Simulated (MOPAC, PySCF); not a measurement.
Isomers of C4H8. Isolated molecules, 0 K electronic values unless said otherwise. One relaxed conformer stands for each flexible species; it need not be the lowest. Strings in code marks are SMILES.

Quantity: vertical ionisation energy (energy after one electron is removed minus that of the parent at the parent's geometry), in eV.

Level 1: CAM-B3LYP-D3(BJ)/def2-TZVP (PySCF)
Level 2: PBE-D3(BJ)/def2-TZVP // CAM-B3LYP-D3(BJ)/def2-TZVP (PySCF)
Level 3: minus the HOMO energy of PM7 // CAM-B3LYP-D3(BJ)/def2-TZVP (MOPAC)
Level 4: minus the HOMO energy of SVWN5/6-31G* // CAM-B3LYP-D3(BJ)/def2-TZVP (PySCF)

```tsv
species	level 2	level 3	level 4
`C=CCC` (C–C–C–C torsion 120°)	9.60	10.22	6.04
`C/C=C\C`	9.06	9.66	5.57
`C=C(C)C`	9.22	9.79	5.72
`C/C=C/C`	9.04	9.67	5.58
```

Q: What does level 1 give for each, and how far do the other levels lie from it on average?

A: 
- `C=CCC` (C–C–C–C torsion 120°): 9.72
- `C/C=C\C`: 9.18
- `C=C(C)C`: 9.32
- `C/C=C/C`: 9.18
Mean absolute difference from level 1, which has limits of its own, over these rows (drawn at random from the members that have all these levels): level 2 0.117 eV, level 3 0.49 eV, level 4 3.62 eV.
